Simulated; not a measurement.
Program: an electronic-structure code.

The input (input.yaml):

```yaml
crystal:
  periodic: [false, false, false]
  atoms:
    - { symbol: Si, position_ang: [-0.69782, 0.304948, -1.176127] }
    - { symbol: F, position_ang: [0.650375, 1.185771, -0.902036] }
    - { symbol: H, position_ang: [-0.325616, -1.128984, -1.284609] }
    - { symbol: H, position_ang: [-1.659024, 0.526861, -0.065556] }
    - { symbol: H, position_ang: [-1.282668, 0.778415, -2.457961] }
    - { symbol: H, position_ang: [1.360252, 0.236317, 1.029418] }
    - { symbol: "N", position_ang: [1.004297, -0.449504, 1.695117] }
    - { symbol: H, position_ang: [0.87339, -1.322032, 1.182151] }
    - { symbol: H, position_ang: [0.076915, -0.131692, 1.979604] }
magnetization:
  spin_polarized: true
basis:
  gaussian: { orbitals: def2-SVP }
hamiltonian:
  xc: b3lyp
  dispersion: d4
neb:
  order_check: false
  images: 7
  f_tol: 0.5
  max_iterations: 8
  final_atoms:
    - { symbol: Si, position_ang: [-0.85660002, -0.16183792, -0.52491809] }
    - { symbol: F, position_ang: [2.12017163, 0.87423599, -0.62157232] }
    - { symbol: H, position_ang: [-0.21852766, -1.03147154, -1.54424278] }
    - { symbol: H, position_ang: [-2.21858331, -0.69870033, -0.21878349] }
    - { symbol: H, position_ang: [-0.98961338, 1.24245316, -0.98611561] }
    - { symbol: H, position_ang: [1.56778696, 0.51640067, 0.06961897] }
    - { symbol: "N", position_ang: [0.21479429, -0.14633981, 0.89036629] }
    - { symbol: H, position_ang: [0.44978429, -1.05951728, 1.27953378] }
  initial_path: idpp
```

Run as:

```bash
$ dft run input.yaml --threads 2 --pin off --max-ram 3072MiB --backend cpu --events-out ev --progress --plain --runs-dir out
```

Question: What does the program answer?

Answer: The input was rejected before any iteration.

```
Error: invalid value for `neb.final_atoms`: lists 8 atoms but crystal.atoms has 9 — the final endpoint must contain the same atoms in the same order
```

The B3LYP-D4/def2-SVP path search behind this (9 atoms in its input) lasted 0.03 s of wall time on 2 threads of Arm Neoverse V1. The host was shared with other jobs. The program was a development build.
